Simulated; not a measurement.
This script makes vertical energies of changing the electron count of C₃H₂F₂, SMILES FC1(F)C=C1 with the program's Python interface.

The script, `run_ip.py`:
```python
'''Removing and adding an electron on C3H2F2 at fixed geometry.'''

import dft as az


def single_point(molecule, charge=0, unpaired=0):
    calc = (
        molecule.calculation()
        .basis(gaussian='def2-SVPD')
        .functional('hf')
        .accuracy('medium')
    )
    if charge:
        calc = calc.charge(charge)
    if unpaired:
        calc = calc.spin('collinear', total=unpaired)
    return calc.run(threads=1).report['free_energy_ev']

GEOMETRY = '''
F    -0.11950   -1.84960    0.26290
C     0.26230   -0.50630    0.29530
F     1.35140   -0.44340    1.07610
C    -0.57280    0.58980    0.22700
C     0.10760    0.35710   -0.83100
H    -1.40190    1.15720    0.71450
H     0.43420    0.62710   -1.79040
'''

geometry = az.Crystal.molecule()
for line in GEOMETRY.strip().splitlines():
    symbol, *xyz = line.split()
    geometry = geometry.atom(symbol, [float(v) for v in xyz])

# delta-SCF style differences, no relaxation
parent = single_point(geometry, 0, 0)
cation = single_point(geometry, 1, 1)
print(f'E(N)   = {parent:.5f} eV')
print(f'E(N-1) = {cation:.5f} eV  (1 unpaired)')
print(f'vertical ionisation energy {cation - parent:.3f} eV')
anion = single_point(geometry, -1, 1)
print(f'E(N+1) = {anion:.5f} eV  (1 unpaired)')
print(f'vertical electron affinity {parent - anion:.3f} eV' + ('' if anion < parent else ' (unbound in this basis)'))
print(f'fundamental gap IP - EA = {cation + anion - 2 * parent:.3f} eV')
```

What does it cost to change the electron count at this fixed geometry?

At this unrelaxed geometry removing an electron costs 10.98 eV and an added one is unbound in this basis (by 2.28 eV).

The run itself:

`python run_ip.py` gives:
```text
E(N)   = -8525.60110 eV
E(N-1) = -8514.61894 eV  (1 unpaired)
vertical ionisation energy 10.982 eV
E(N+1) = -8523.31696 eV  (1 unpaired)
vertical electron affinity -2.284 eV (unbound in this basis)
fundamental gap IP - EA = 13.266 eV
```

What to keep in mind:
- These settings explore the input space; basis and method may be short of convergence.
- The geometry is a force-field or estimated start, not a minimum of this method, and the basis set is short of its limit. All parts are taken at fixed geometry, without zero-point energy. At an unrelaxed start these energies can be a whole eV from those at the minimum, and a small affinity can change sign.
- Hartree-Fock leaves correlation out, so bond, atomisation and ionisation energies come out well too low.
- A negative electron affinity means that the anion is unbound here; its size hangs on the basis and tends to about zero as the basis grows, and so does its part in any gap built on it.
- Run time: 19 s on 1 thread of Intel(R) Xeon(R) Platinum 8375C CPU @ 2.90GHz (Ice Lake), on a shared host, peak memory 0.43 GiB.

(Lines on the test bed's own set-up are left out of the output.)
